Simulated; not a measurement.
The same path of BH4NO (7 atoms, charge 0, multiplicity 1) was run twice with different band settings. Lost on the way: B1–H2, B1–O3. Made: H2–O3.

The calculation used an electronic-structure code, RKS BHLYP-D4/def2-SVP.

Relaxed end points:

```xyz
7
Properties=species:S:1:pos:R:3
B 0.088 -0.243 0.098
H 0.018 -0.611 1.244
O 1.290 -0.078 -0.519
H 2.032 -0.278 0.040
N -1.083 0.018 -0.613
H -1.997 -0.086 -0.215
H -1.075 0.325 -1.569
```

```xyz
7
Properties=species:S:1:pos:R:3
B -1.679 -1.509 -0.650
H 1.423 -0.027 1.156
O 1.332 0.314 0.267
H 1.952 -0.192 -0.257
N -1.349 -0.192 -0.679
H -1.979 0.528 -0.999
H -0.427 0.125 -0.370
```

Common settings: movable images 5; climbing image yes; spring 5.0 eV/Å²; optimiser quadratic models (default); start path through a guess of the saddle point; iteration limit 60; end points relaxed.

| run | force threshold |
| --- | --- |
| 1 | 0.03 eV/Å |
| 2 | 0.2 eV/Å |

Question: What does each run give, and how far can it be trusted?

Answer: Run 1: converged after 26 iterations, highest image 5.002 eV above the first end. Neighbouring images differ by up to 4.0 eV, so the band resolves the path poorly. A vibrational analysis at the climbing image gives one clearly imaginary mode, 1335i cm⁻¹: a first-order saddle point.
Run 2: converged after 16 iterations, highest image 5.012 eV above the first end. The threshold of 0.2 eV/Å is loose, so the images may lie well off the minimum-energy path. Neighbouring images differ by up to 2.7 eV, so the band resolves the path poorly. The order of the stationary point at the top wasn't checked.
The orbitals stay closed-shell, which can raise the energy where a bond breaks towards radicals; this wasn't checked here.

Wall-clock times: BHLYP-D4/def2-SVP relaxation (2 runs, 7 atoms), 8.9 to 35 s each; BHLYP-D4/def2-SVP vibrational analysis, 42 s; BHLYP-D4/def2-SVP path search (2 runs, 7 atoms), 1.9 to 3 min each. They ran on one thread of Arm Neoverse V1. Launch command: `dft run input.yaml --threads 1 --pin off --max-ram 2048MiB --backend cpu --events-out ev --progress --plain --runs-dir out`. Each time covers all that its run computed. The hosts were shared, and the program was a development build.
